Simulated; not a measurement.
PbCl2 (Pnma, No. 62) was calculated with PBEsol (plane waves, PAW).

Numerical settings: plane-wave cutoff 520 eV, 8×6×4 k mesh (along the axes of the cell as run), Fermi–Dirac smearing 0.01 eV, scalar-relativistic PAW data made under PBE.

Energies at three volumes about the minimum:

| V (Å³/atom) | E − E_lowest (meV/atom) |
|---|---|
| 25.084 | 0.95 |
| 25.596 | 0.00 |
| 26.108 | 0.80 |

Q: Fit a parabola by hand: where is the minimum, and what is the bulk modulus?

A: Slopes: (0.00 − 0.95)/(25.596 − 25.084) = -1.855 and (0.80 − 0.00)/(26.108 − 25.596) = 1.562 meV/Å³. Curvature E″ = 2 × (1.562 − (-1.855))/(26.108 − 25.084) = 6.674 meV/Å⁶. From the middle of the first interval, the slope vanishes at V0 = 25.3400 − (-1.855)/6.674 = 25.618 Å³/atom. B = V0 E″ = 25.618 × 6.674 meV/Å³ × 0.1602 GPa per meV/Å³ = 27.4 GPa. The full Birch–Murnaghan fit to all volumes gives V0 = 25.601 Å³/atom and B0 = 27.2 GPa.

Shape and atoms are relaxed at each volume.

Note: the bulk modulus comes from volumes at which shape and atoms were relaxed.

The program is a quantum-chemistry and plane-wave code.
